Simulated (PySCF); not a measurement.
PySCF input for tetrafluoroethylene cation (C2F4), SMILES FC(F)=C(F)F (connectivity only; charge and spin as stated), charge +1, multiplicity 2, PBE/def2-TZVP. Geometry: PBE0-D3(BJ)/def2-SVP. The spin state was assumed, not searched.

```python
import numpy as np
from pyscf import gto, scf, dft, lo
from pyscf.data import radii
from pyscf.prop.polarizability import uks as pol

mol = gto.M(
    atom='''
    F     0.00000000    1.08041744   -1.35036882
    C     0.00000000   -0.00000000   -0.70975418
    F     0.00000000   -1.08041747   -1.35036878
    C     0.00000000    0.00000000    0.70975418
    F     0.00000000   -1.08041744    1.35036882
    F     0.00000000    1.08041747    1.35036878
    ''',
    basis='def2-TZVP',
    charge=1,
    spin=1,
    max_memory=1600,
    verbose=4,
)
mf = dft.UKS(mol, xc='pbe').density_fit(auxbasis='def2-universal-jkfit')
mf.grids.level = 3
mf.conv_tol = 1e-10
mf.max_cycle = 100
mf.kernel()
fine, coarse = mf.grids, dft.Grids(mol).set(level=1).build(with_non0tab=True)
for _ in range(3):  # follow internal instabilities
    mf.grids = coarse
    mo, _, stable, _ = mf.stability(return_status=True, nroots=4)
    mf.grids = fine
    if stable:
        break
    mf.kernel(mf.make_rdm1(mo, mf.mo_occ))
mf.analyze()

# [left out here: the lines that compute and print the populations, bond orders and multipoles]
```

Program output:

```
PySCF version 2.14.0

[INPUT] verbose = 4
[INPUT] num. atoms = 6
[INPUT] num. electrons = 47
[INPUT] charge = 1
[INPUT] spin (= nelec alpha-beta = 2S) = 1
[INPUT] symmetry False subgroup None
[INPUT] Mole.unit = angstrom
[INPUT] Symbol           X                Y                Z      unit          X                Y                Z       unit  Magmom
[INPUT]  1 F      0.000000000000   1.080417440000  -1.350368820000 AA    0.000000000000   2.041693061804  -2.551827236952 Bohr   0.0
[INPUT]  2 C      0.000000000000   0.000000000000  -0.709754180000 AA    0.000000000000   0.000000000000  -1.341241015965 Bohr   0.0
[INPUT]  3 F      0.000000000000  -1.080417470000  -1.350368780000 AA    0.000000000000  -2.041693118495  -2.551827161363 Bohr   0.0
[INPUT]  4 C      0.000000000000   0.000000000000   0.709754180000 AA    0.000000000000   0.000000000000   1.341241015965 Bohr   0.0
[INPUT]  5 F      0.000000000000  -1.080417440000   1.350368820000 AA    0.000000000000  -2.041693061804   2.551827236952 Bohr   0.0
[INPUT]  6 F      0.000000000000   1.080417470000   1.350368780000 AA    0.000000000000   2.041693118495   2.551827161363 Bohr   0.0

nuclear repulsion = 249.757112704632
number of shells = 66
number of NR pGTOs = 276
number of NR cGTOs = 186
basis = def2-TZVP
ecp = {}


[settings echo left out]
init E= -476.480280953884
  alpha nocc = 24  HOMO = -0.194702284250248  LUMO = 0.00164267392919015
  beta  nocc = 23  HOMO = -0.419867340828198  LUMO = -0.194702284250244

WARN: HOMO -0.194702284250248 >= LUMO -0.194702284250244

cycle= 1 E= -474.781275608696  delta_E=  1.7  |g|= 0.64  |ddm|= 1.71
  alpha nocc = 24  HOMO = -0.549672808557755  LUMO = -0.379470583031299
  beta  nocc = 23  HOMO = -0.621239678630914  LUMO = -0.520771019880424
  HOMO = -0.549672808558  LUMO = -0.52077101988  gap/eV = 0.78646
cycle= 2 E= -474.176695660564  delta_E= 0.605  |g|= 1.55  |ddm|= 0.949
  alpha nocc = 24  HOMO = -0.516507962094778  LUMO = -0.29896577796984
  beta  nocc = 23  HOMO = -0.674451168471504  LUMO = -0.478239540993371
  HOMO = -0.516507962095  LUMO = -0.478239540993  gap/eV = 1.04134
cycle= 3 E= -474.922365923452  delta_E= -0.746  |g|= 0.0711  |ddm|= 0.631
  alpha nocc = 24  HOMO = -0.500130656909615  LUMO = -0.279647927830446
  beta  nocc = 23  HOMO = -0.65519629434752  LUMO = -0.460608656911589
  HOMO = -0.50013065691  LUMO = -0.460608656912  gap/eV = 1.07545
cycle= 4 E= -474.923712576908  delta_E= -0.00135  |g|= 0.0239  |ddm|= 0.0533
  alpha nocc = 24  HOMO = -0.504628044193073  LUMO = -0.283972575887102
  beta  nocc = 23  HOMO = -0.659006582904357  LUMO = -0.464523922561629
  HOMO = -0.504628044193  LUMO = -0.464523922562  gap/eV = 1.09129
cycle= 5 E= -474.923858549425  delta_E= -0.000146  |g|= 0.00371  |ddm|= 0.0136
  alpha nocc = 24  HOMO = -0.503932676330969  LUMO = -0.283162834393639
  beta  nocc = 23  HOMO = -0.658741429313703  LUMO = -0.463679907796038
  HOMO = -0.503932676331  LUMO = -0.463679907796  gap/eV = 1.09533
cycle= 6 E= -474.923864267008  delta_E= -5.72e-06  |g|= 0.000379  |ddm|= 0.00287
  alpha nocc = 24  HOMO = -0.504048822604368  LUMO = -0.283216147781957
  beta  nocc = 23  HOMO = -0.658817512077198  LUMO = -0.463742090874288
  HOMO = -0.504048822604  LUMO = -0.463742090874  gap/eV = 1.09680
cycle= 7 E= -474.923864316775  delta_E= -4.98e-08  |g|= 9.44e-05  |ddm|= 0.000409
  alpha nocc = 24  HOMO = -0.504051188552406  LUMO = -0.283209963754629
  beta  nocc = 23  HOMO = -0.658811607140063  LUMO = -0.463735178584933
  HOMO = -0.504051188552  LUMO = -0.463735178585  gap/eV = 1.09705
cycle= 8 E= -474.923864319283  delta_E= -2.51e-09  |g|= 1.91e-05  |ddm|= 7.21e-05
  alpha nocc = 24  HOMO = -0.504050975761519  LUMO = -0.283206813742755
  beta  nocc = 23  HOMO = -0.658808975435125  LUMO = -0.463732681817046
  HOMO = -0.504050975762  LUMO = -0.463732681817  gap/eV = 1.09712
cycle= 9 E= -474.923864319393  delta_E= -1.09e-10  |g|= 1.53e-06  |ddm|= 1.1e-05
  alpha nocc = 24  HOMO = -0.504051428337739  LUMO = -0.283207027927869
  beta  nocc = 23  HOMO = -0.658809191309048  LUMO = -0.463732990191314
  HOMO = -0.504051428338  LUMO = -0.463732990191  gap/eV = 1.09712
cycle= 10 E= -474.923864319395  delta_E= -2.27e-12  |g|= 4.48e-07  |ddm|= 1.36e-06
  alpha nocc = 24  HOMO = -0.504051428133437  LUMO = -0.283206974401033
  beta  nocc = 23  HOMO = -0.65880917989718  LUMO = -0.463732976997488
  HOMO = -0.504051428133  LUMO = -0.463732976997  gap/eV = 1.09712
Extra cycle  E= -474.923864319394  delta_E= 1.36e-12  |g|= 9.67e-07  |ddm|= 6.35e-07
converged SCF energy = -474.923864319394  <S^2> = 0.75158537  2S+1 = 2.0015847
tot grids = 31560
uhf_internal: lowest eigs of H = [1.19781546 1.21835419 1.22426563 1.24347549]
<class 'pyscf.df.df_jk.DFUKS'> wavefunction is stable in the internal stability analysis
**** SCF Summaries ****
Total Energy =                        -474.923864319393545
Nuclear Repulsion Energy =             249.757112704632334
One-electron Energy =                -1141.352504760814782
[...]
pop of  1 C 4s        0.00070 | 0.00073
pop of  1 C 5s        0.00015 | 0.00016
pop of  1 C 2px       0.59918 | 0.28760
pop of  1 C 2py       0.34306 | 0.34064
pop of  1 C 2pz       0.44467 | 0.44733
pop of  1 C 3px       0.00447 | 0.00316
pop of  1 C 3py       0.00950 | 0.00944
pop of  1 C 3pz       0.00737 | 0.00758
pop of  1 C 4px       0.00053 | 0.00016
pop of  1 C 4py       0.00103 | 0.00102
pop of  1 C 4pz       0.00102 | 0.00103
pop of  1 C 3dxy      0.00268 | 0.00280
pop of  1 C 3dyz      0.00145 | 0.00147
pop of  1 C 3dz^2     0.00251 | 0.00284
pop of  1 C 3dxz      0.00378 | 0.00029
pop of  1 C 3dx2-y2    0.00138 | 0.00144
pop of  1 C 4dxy      0.00012 | 0.00010
pop of  1 C 4dyz      0.00077 | 0.00078
pop of  1 C 4dz^2     0.00039 | 0.00036
pop of  1 C 4dxz      0.00020 | 0.00015
pop of  1 C 4dx2-y2    0.00013 | 0.00015
pop of  1 C 4f-3      0.00045 | 0.00054
pop of  1 C 4f-2      0.00010 | 0.00011
pop of  1 C 4f-1      0.00033 | 0.00034
pop of  1 C 4f+0      0.00053 | 0.00063
pop of  1 C 4f+1      0.00022 | 0.00014
pop of  1 C 4f+2      0.00051 | 0.00053
pop of  1 C 4f+3      0.00029 | 0.00040
pop of  2 F 1s        0.99997 | 0.99997
pop of  2 F 2s        0.89954 | 0.89839
pop of  2 F 3s        0.00242 | 0.00235
pop of  2 F 4s        0.00034 | 0.00036
pop of  2 F 5s        0.00002 | 0.00002
pop of  2 F 2px       0.94010 | 0.84936
pop of  2 F 2py       0.81247 | 0.81577
pop of  2 F 2pz       0.90105 | 0.90317
pop of  2 F 3px       0.00244 | 0.00145
pop of  2 F 3py       0.00235 | 0.00231
pop of  2 F 3pz       0.00241 | 0.00238
pop of  2 F 4px       0.00008 | 0.00007
pop of  2 F 4py       0.00012 | 0.00013
pop of  2 F 4pz       0.00011 | 0.00012
pop of  2 F 3dxy      0.00097 | 0.00103
pop of  2 F 3dyz      0.00231 | 0.00234
pop of  2 F 3dz^2     0.00086 | 0.00087
pop of  2 F 3dxz      0.00043 | 0.00044
pop of  2 F 3dx2-y2    0.00168 | 0.00170
pop of  2 F 4dxy      0.00009 | 0.00008
pop of  2 F 4dyz      0.00028 | 0.00028
pop of  2 F 4dz^2     0.00010 | 0.00010
pop of  2 F 4dxz      0.00004 | 0.00004
pop of  2 F 4dx2-y2    0.00021 | 0.00021
pop of  2 F 4f-3      0.00005 | 0.00006
pop of  2 F 4f-2      0.00003 | 0.00003
pop of  2 F 4f-1      0.00005 | 0.00005
pop of  2 F 4f+0      0.00004 | 0.00004
pop of  2 F 4f+1      0.00000 | 0.00000
pop of  2 F 4f+2      0.00010 | 0.00011
pop of  2 F 4f+3      0.00003 | 0.00003
pop of  3 C 1s        0.99993 | 0.99993
pop of  3 C 2s        0.42417 | 0.41473
pop of  3 C 3s        0.00692 | 0.00688
pop of  3 C 4s        0.00070 | 0.00073
pop of  3 C 5s        0.00015 | 0.00016
pop of  3 C 2px       0.59918 | 0.28760
pop of  3 C 2py       0.34306 | 0.34064
pop of  3 C 2pz       0.44467 | 0.44733
pop of  3 C 3px       0.00447 | 0.00316
pop of  3 C 3py       0.00950 | 0.00944
pop of  3 C 3pz       0.00737 | 0.00758
pop of  3 C 4px       0.00053 | 0.00016
pop of  3 C 4py       0.00103 | 0.00102
pop of  3 C 4pz       0.00102 | 0.00103
pop of  3 C 3dxy      0.00268 | 0.00280
pop of  3 C 3dyz      0.00145 | 0.00147
pop of  3 C 3dz^2     0.00251 | 0.00284
pop of  3 C 3dxz      0.00378 | 0.00029
pop of  3 C 3dx2-y2    0.00138 | 0.00144
pop of  3 C 4dxy      0.00012 | 0.00010
pop of  3 C 4dyz      0.00077 | 0.00078
pop of  3 C 4dz^2     0.00039 | 0.00036
pop of  3 C 4dxz      0.00020 | 0.00015
pop of  3 C 4dx2-y2    0.00013 | 0.00015
pop of  3 C 4f-3      0.00045 | 0.00054
pop of  3 C 4f-2      0.00010 | 0.00011
pop of  3 C 4f-1      0.00033 | 0.00034
pop of  3 C 4f+0      0.00053 | 0.00063
pop of  3 C 4f+1      0.00022 | 0.00014
pop of  3 C 4f+2      0.00051 | 0.00053
pop of  3 C 4f+3      0.00029 | 0.00040
pop of  4 F 1s        0.99997 | 0.99997
pop of  4 F 2s        0.89954 | 0.89839
pop of  4 F 3s        0.00242 | 0.00235
pop of  4 F 4s        0.00034 | 0.00036
pop of  4 F 5s        0.00002 | 0.00002
pop of  4 F 2px       0.94010 | 0.84936
pop of  4 F 2py       0.81247 | 0.81577
pop of  4 F 2pz       0.90105 | 0.90317
pop of  4 F 3px       0.00244 | 0.00145
pop of  4 F 3py       0.00235 | 0.00231
pop of  4 F 3pz       0.00241 | 0.00238
pop of  4 F 4px       0.00008 | 0.00007
pop of  4 F 4py       0.00012 | 0.00013
pop of  4 F 4pz       0.00011 | 0.00012
pop of  4 F 3dxy      0.00097 | 0.00103
pop of  4 F 3dyz      0.00231 | 0.00234
pop of  4 F 3dz^2     0.00086 | 0.00087
pop of  4 F 3dxz      0.00043 | 0.00044
pop of  4 F 3dx2-y2    0.00168 | 0.00170
pop of  4 F 4dxy      0.00009 | 0.00008
pop of  4 F 4dyz      0.00028 | 0.00028
pop of  4 F 4dz^2     0.00010 | 0.00010
pop of  4 F 4dxz      0.00004 | 0.00004
pop of  4 F 4dx2-y2    0.00021 | 0.00021
pop of  4 F 4f-3      0.00005 | 0.00006
pop of  4 F 4f-2      0.00003 | 0.00003
pop of  4 F 4f-1      0.00005 | 0.00005
pop of  4 F 4f+0      0.00004 | 0.00004
pop of  4 F 4f+1      0.00000 | 0.00000
pop of  4 F 4f+2      0.00010 | 0.00011
pop of  4 F 4f+3      0.00003 | 0.00003
pop of  5 F 1s        0.99997 | 0.99997
pop of  5 F 2s        0.89954 | 0.89839
pop of  5 F 3s        0.00242 | 0.00235
pop of  5 F 4s        0.00034 | 0.00036
pop of  5 F 5s        0.00002 | 0.00002
pop of  5 F 2px       0.94010 | 0.84936
pop of  5 F 2py       0.81247 | 0.81577
pop of  5 F 2pz       0.90105 | 0.90317
pop of  5 F 3px       0.00244 | 0.00145
pop of  5 F 3py       0.00235 | 0.00231
pop of  5 F 3pz       0.00241 | 0.00238
pop of  5 F 4px       0.00008 | 0.00007
pop of  5 F 4py       0.00012 | 0.00013
pop of  5 F 4pz       0.00011 | 0.00012
pop of  5 F 3dxy      0.00097 | 0.00103
pop of  5 F 3dyz      0.00231 | 0.00234
pop of  5 F 3dz^2     0.00086 | 0.00087
pop of  5 F 3dxz      0.00043 | 0.00044
pop of  5 F 3dx2-y2    0.00168 | 0.00170
pop of  5 F 4dxy      0.00009 | 0.00008
pop of  5 F 4dyz      0.00028 | 0.00028
pop of  5 F 4dz^2     0.00010 | 0.00010
pop of  5 F 4dxz      0.00004 | 0.00004
pop of  5 F 4dx2-y2    0.00021 | 0.00021
pop of  5 F 4f-3      0.00005 | 0.00006
pop of  5 F 4f-2      0.00003 | 0.00003
pop of  5 F 4f-1      0.00005 | 0.00005
pop of  5 F 4f+0      0.00004 | 0.00004
pop of  5 F 4f+1      0.00000 | 0.00000
pop of  5 F 4f+2      0.00010 | 0.00011
pop of  5 F 4f+3      0.00003 | 0.00003
In total            24.00000 | 23.00000
 [note: PySCF takes these on meta-Lowdin orbitals]
 ** Mulliken atomic charges   ( Nelec_alpha | Nelec_beta ) **
charge of  0F =     -0.05400  (     4.57073      4.48327 )
charge of  1C =      0.60801  (     2.85854      2.53345 )
charge of  2F =     -0.05400  (     4.57073      4.48328 )
charge of  3C =      0.60801  (     2.85854      2.53345 )
charge of  4F =     -0.05400  (     4.57073      4.48327 )
charge of  5F =     -0.05400  (     4.57073      4.48328 )

WARN: System has nonzero charge 1; the dipole moment is origin-dependent.
Location of origin: [0. 0. 0.]

Dipole moment(X, Y, Z, Debye): -0.00000,  0.00000,  0.00000
Mulliken charges [0.0591 0.3817 0.0591 0.3817 0.0591 0.0591] spin [0.0806 0.3389 0.0806 0.3389 0.0806 0.0806]
lowdin charges [ 0.4561 -0.4122  0.4561 -0.4122  0.4561  0.4561] spin [0.0865 0.3269 0.0865 0.3269 0.0865 0.0865]
meta_lowdin charges [-0.054  0.608 -0.054  0.608 -0.054 -0.054] spin [0.0875 0.3251 0.0875 0.3251 0.0875 0.0875]
bond order F1-C2: Mayer 1.371, Wiberg (Lowdin) 2.085
bond order F1-F3: Mayer 0.046, Wiberg (Lowdin) 0.131
bond order C2-F3: Mayer 1.371, Wiberg (Lowdin) 2.085
bond order F1-C4: Mayer 0.044, Wiberg (Lowdin) 0.170
bond order C2-C4: Mayer 1.311, Wiberg (Lowdin) 1.428
bond order F3-C4: Mayer 0.044, Wiberg (Lowdin) 0.170
bond order C2-F5: Mayer 0.044, Wiberg (Lowdin) 0.170
bond order C4-F5: Mayer 1.371, Wiberg (Lowdin) 2.085
bond order C2-F6: Mayer 0.044, Wiberg (Lowdin) 0.170
bond order C4-F6: Mayer 1.371, Wiberg (Lowdin) 2.085
bond order F5-F6: Mayer 0.046, Wiberg (Lowdin) 0.131
dipole / D [-0.  0.  0.] traceless quadrupole (Buckingham) / D A [[-2.4207  0.      0.    ]
 [ 0.     -1.3608 -0.    ]
 [ 0.     -0.      3.7815]]
ESP charges [0.0504 0.3992 0.0504 0.3992 0.0504 0.0504]
Isotropic polarizability 25.7086571698
Polarizability anisotropy 16.8254243445
```

The calculation finished and met its thresholds.
